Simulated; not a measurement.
The input, for the program:

```yaml
crystal:
  periodic: [false, false, false]
  atoms:
    - {symbol: O, position_ang: [-1.073144, -0.030281, 0.000000]}
    - {symbol: H, position_ang: [-1.322453, 0.896295, 0.000000]}
    - {symbol: H, position_ang: [0.058856, -0.030281, 0.000000]}
    - {symbol: B, position_ang: [1.357856, -0.030281, 0.000000]}
    - {symbol: H, position_ang: [1.866929, -0.030281, 1.077008]}
    - {symbol: H, position_ang: [1.866929, -0.030281, -1.077009]}
basis:
  gaussian: {orbitals: cc-pVDZ}
magnetization: {spin_polarized: false, initial_magnetization: 1}
correlation: {method: ccsd, electrons: outside_noble_gas, diis_vectors: 12}
scf: {lower_state_search: off}
```

```sh
$ dft run in.yaml --threads 1 --pin off --events-out ev --progress --plain --max-ram 2393MiB
```

(1) Roughly how long does this take on 1 thread of Arm Neoverse V1, shared host, and how much host memory?

```
these checks for a lower state are left out or cut short: stability, starts, cluster_reference, orbital_swaps, neighbouring_geometries, increment
433 factors; integrals over basis functions are off by at most 1.4e-3 eV
mean field evaluation 1: about -2765.2944 eV, gradient 3.2e1 eV
mean field evaluation 2: about -2765.3212 eV, gradient 3.2e1 eV
mean field evaluation 4: about -2768.0558 eV, gradient 2.2e0 eV
mean field evaluation 8: about -2768.0941 eV, gradient 2.1e-1 eV
mean field evaluation 16: about -2768.0953 eV, gradient 1.6e-6 eV
mean field -2768.09529344 eV, -101.7256257517 hartree, gradient 1.6e-6 eV, S^2 0.750000; 0 other end points of the search recorded, 0 dependent functions left out
2 core orbitals not correlated: weight in the atoms' cores, before any rotation towards them, 1.000 or more for the frozen orbitals, at most 0.000 for the correlated occupied ones
reference -2768.09529344 eV, -101.7256257517 hartree; 7, 6 occupied and 39, 40 virtual orbitals, 433 factors
second order -7.86288145 eV of doubles, -0.14734879 eV of singles
cycle   1  -8.41836295 eV  change   -4.0e-1 eV  update   6.6e-2
cycle   2  -8.66879311 eV  change   -2.5e-1 eV  update   2.1e-2
cycle   3  -8.72694522 eV  change   -5.8e-2 eV  update   1.1e-2
cycle   4  -8.72583117 eV  change    1.1e-3 eV  update   3.4e-3
cycle   5  -8.72561068 eV  change    2.2e-4 eV  update   2.0e-3
cycle   6  -8.72581013 eV  change   -2.0e-4 eV  update   1.1e-3
cycle   7  -8.72563932 eV  change    1.7e-4 eV  update   8.2e-4
cycle   8  -8.72584633 eV  change   -2.1e-4 eV  update   5.7e-4
cycle   9  -8.72594554 eV  change   -9.9e-5 eV  update   3.3e-4
cycle  10  -8.72588750 eV  change    5.8e-5 eV  update   1.7e-4
cycle  11  -8.72588774 eV  change   -2.5e-7 eV  update   7.1e-5
cycle  12  -8.72589851 eV  change   -1.1e-5 eV  update   3.3e-5
cycle  13  -8.72589330 eV  change    5.2e-6 eV  update   1.3e-5
Total energy: -2776.82118674 eV, -102.0462964156 hartree
Checks for a lower state left out: stability, starts, cluster_reference, orbital_swaps, neighbouring_geometries, increment
```

Results:

(1) 1 s wall and 0.17 GiB.
